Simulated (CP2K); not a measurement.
# C3H3F2N (SMILES FC1(F)CC=N1) at GFN2-xTB

What is the vertical ionisation energy of C3H3F2N at GFN2-xTB? 

The calculation is run with CP2K 2026.2.

3 further runs of the same task are left out: 2 that didn't finish, 1 set aside as unsound or not needed.

## (1) The system as given

The species is C3H3F2N (9 atoms), meant as a singlet with charge 0. As SMILES, `FC1(F)CC=N1`. The coordinates come from a GFN2-xTB relaxation.

Bond lengths: F1–C2 1.344 Å, C2–F3 1.344 Å, C2–C4 1.550 Å, C4–C5 1.497 Å, C2–N6 1.469 Å, C5–N6 1.279 Å, C4–H7 1.088 Å, C4–H8 1.088 Å, C5–H9 1.075 Å. Some angles: F1–C2–F3 106.4°, F1–C2–C4 115.8°, F1–C2–N6 114.4°, F3–C2–C4 116.0°, F3–C2–N6 114.5°, C4–C2–N6 89.4°, C2–C4–C5 80.2°, C4–C5–N6 99.5°, C2–N6–C5 90.9°, C2–C4–H7 114.9°.

## (2) A single-point energy at GFN2-xTB

Contents of run.inp:

```
&global
 project run
 run_type ENERGY
 print_level MEDIUM
&end global

&force_eval
 method QS
 &dft
  &qs
   method XTB
   eps_default 1.0E-10
   &xtb
    gfn_type TBLITE
    &tblite
     method GFN2
    &end tblite
    check_atomic_charges F
   &end xtb
  &end qs
  &poisson
   periodic NONE
   poisson_solver ANALYTIC
  &end poisson
  &scf
   scf_guess ATOMIC
   eps_scf 1.0E-06
   max_scf 150
   added_mos 2
   &diagonalization
    algorithm STANDARD
   &end diagonalization
   &mixing
    method DIRECT_P_MIXING
    alpha 0.4
   &end mixing
   &smear ON
    method FERMI_DIRAC
    electronic_temperature [K] 300
   &end smear
  &end scf
  &print
   &moments
    periodic F
    reference COM
    max_moment 1
   &end moments
   &mo ON
    energies T
    occupation_numbers T
    ndigits 6
    &each
     qs_scf 0
    &end each
    add_last NUMERIC
   &end mo
   &hirshfeld OFF
   &end hirshfeld
  &end print
 &end dft
 &subsys
  &cell
   abc 19.3 18.7 18.3
   periodic NONE
  &end cell
  &coord
   F     11.278425     8.455750     9.774320
   C     10.503555     9.368460     9.163600
   F     11.150825     9.725810     8.041580
   C      9.012345     8.983150     8.993590
   C      8.866955    10.177710     9.883670
   N     10.099395    10.492620    10.019220
   H      8.736885     8.020320     9.419170
   H      8.626765     9.080520     7.980720
   H      8.021575    10.679680    10.319280
  &end coord
 &end subsys
&end force_eval
```

Launch:

```sh
$ OMP_NUM_THREADS=1 cp2k.psmp -i run.inp > run.out 2>&1
```

Log:

```text
CP2K| version string:                                       CP2K version 2026.2
[...]
 GLOBAL| Method name                                                        CP2K
[...]
 GLOBAL| Run type                                                         ENERGY
[...]
                             - Atoms:                                          9
[...]
                             - Spherical basis functions:                     27
[...]
 Number of electrons:                                                         34
[...]
  *** SCF run converged in    14 steps ***
[...]
  Fermi energy:                                                -0.33487706807166
[...]
 TB_DIPOLE| Moment [Debye]         -3.42461475      -0.36286593      -0.01043697
 TB_DIPOLE| Derivative [a.u.]       0.00000000       0.00000000       0.00000000
[...]
 ENERGY| Total FORCE_EVAL ( QS ) energy [hartree]            -20.281149392691507
[...]
```

Wall time 0.47 s (1 thread of Arm Neoverse N1, shared host); peak memory 0.14 GiB.

## (3) The doublet cation, same level

Contents of calc.inp:

```
&GLOBAL
  PROJECT_NAME calc
  RUN_TYPE ENERGY
  PRINT_LEVEL MEDIUM
&END GLOBAL
&FORCE_EVAL
  METHOD Quickstep
  &DFT
    CHARGE 1
    MULTIPLICITY 2
    SPIN_POLARIZED T
    # Quickstep
    &QS
      METHOD XTB
      EPS_DEFAULT 1.0E-10
      &XTB
        GFN_TYPE TBLITE
        &TBLITE
          METHOD GFN2
        &END TBLITE
        CHECK_ATOMIC_CHARGES F
      &END XTB
    &END QS
    # cluster boundary conditions
    &POISSON
      PERIODIC NONE
      POISSON_SOLVER ANALYTIC
    &END POISSON
    # SCF settings
    &SCF
      SCF_GUESS ATOMIC
      EPS_SCF 1.0E-06
      MAX_SCF 150
      ADDED_MOS 4
      &DIAGONALIZATION
        ALGORITHM STANDARD
      &END DIAGONALIZATION
      &MIXING
        METHOD DIRECT_P_MIXING
        ALPHA 0.4
      &END MIXING
      &SMEAR ON
        METHOD FERMI_DIRAC
        ELECTRONIC_TEMPERATURE [K] 300
      &END SMEAR
    &END SCF
    # extra output
    &PRINT
      &MOMENTS
        PERIODIC F
        REFERENCE COM
        MAX_MOMENT 1
      &END MOMENTS
      &MO ON
        ENERGIES T
        OCCUPATION_NUMBERS T
        NDIGITS 6
        &EACH
          QS_SCF 0
        &END EACH
        ADD_LAST NUMERIC
      &END MO
      &HIRSHFELD OFF
      &END HIRSHFELD
    &END PRINT
  &END DFT
  # atoms, cell and kinds
  &SUBSYS
    &CELL
      ABC 19.3 18.7 18.3
      PERIODIC NONE
    &END CELL
    &COORD
      F     11.278425     8.455750     9.774320
      C     10.503555     9.368460     9.163600
      F     11.150825     9.725810     8.041580
      C      9.012345     8.983150     8.993590
      C      8.866955    10.177710     9.883670
      N     10.099395    10.492620    10.019220
      H      8.736885     8.020320     9.419170
      H      8.626765     9.080520     7.980720
      H      8.021575    10.679680    10.319280
    &END COORD
  &END SUBSYS
&END FORCE_EVAL
```

Launch:

```sh
$ OMP_NUM_THREADS=1 cp2k.psmp -i calc.inp -o calc.out
```

Log:

```text
CP2K| version string:                                       CP2K version 2026.2
[...]
 GLOBAL| Method name                                                        CP2K
[...]
 GLOBAL| Run type                                                         ENERGY
[...]
                             - Atoms:                                          9
[...]
                             - Spherical basis functions:                     27
[...]
 Number of electrons:                                                         17
[...]
  *** SCF run converged in    16 steps ***
[...]
  Fermi energy:                                                -0.70564084269796
[...]
 TB_DIPOLE| Moment [Debye]         -6.08980421       0.19543315       0.60027414
 TB_DIPOLE| Derivative [a.u.]       0.00000000       0.00000000       0.00000000
[...]
 ENERGY| Total FORCE_EVAL ( QS ) energy [hartree]            -19.718288556811732
[...]
```

Run time: 0.53 s. Hardware: 1 thread of Arm Neoverse N1, shared host; peak memory 0.14 GiB.

## (4) Outcome

At GFN2-xTB:

```
                                                  quantity         value
                             singlet C3H3F2N: total energy  -20.28115 Eh
singlet C3H3F2N: dipole moment (from atomic charges alone)        3.44 D
                              singlet C3H3F2N: HOMO energy     -11.57 eV
                              singlet C3H3F2N: LUMO energy      -8.23 eV
                            singlet C3H3F2N: HOMO–LUMO gap       3.33 eV
                              doublet cation: total energy  -19.71829 Eh
        doublet cation: HOMO energy (highest over α and β)     -19.46 eV
         doublet cation: LUMO energy (lowest over α and β)     -18.94 eV
        vertical ionisation energy (to the doublet cation)     15.316 eV
```

In words: Removing an electron at fixed nuclei costs 15.32 eV (1478 kJ/mol). xTB total energies overstate such differences by several eV unless an empirical shift is taken off; none is applied here. The dipole (singlet C3H3F2N) comes from point charges on the atoms alone, without atomic dipoles, so it is partial.
